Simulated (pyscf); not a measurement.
Structures and frequencies: ωB97X-D3(BJ)/def2-SVP in PySCF.

Task: Estimate the classical barrier height and the reaction energy of H₂S + Cl–HfH(Cl)–Cl → HS–Hf(Cl)(Cl)–Cl + hydrogen (H₂) at ωB97M-D3(BJ)/def2-TZVP. The step runs on the singlet surface, breaks H–S, H–Hf and forms Hf–S, H–H; take the separated reactants as zero.

Result: ΔE‡ = 8.3 kJ/mol, ΔE = -110.1 kJ/mol. Zero-point energy shifts the barrier by +2.3 kJ/mol. It is a four-centre exchange, with an imaginary mode of 842i cm⁻¹. On the reactant side the descent ends in an adduct with a Hf–S contact, 68.5 kJ/mol under the separated species and 48.3 kJ/mol under the saddle at ωB97X-D3(BJ)/def2-TZVP. What is counted as formed (Hf–S) is already present as a longer contact in the reactant adduct; forming that adduct is a step of its own. At the saddle there is also a short H–Hf contact that neither side keeps. At ωB97X-D3(BJ)/def2-TZVP the barrier from the zero used here is -20.2 kJ/mol. One saddle was located; it need not be the lowest between these sides. Elements past Kr carry the def2 core potentials, without spin-orbit coupling.
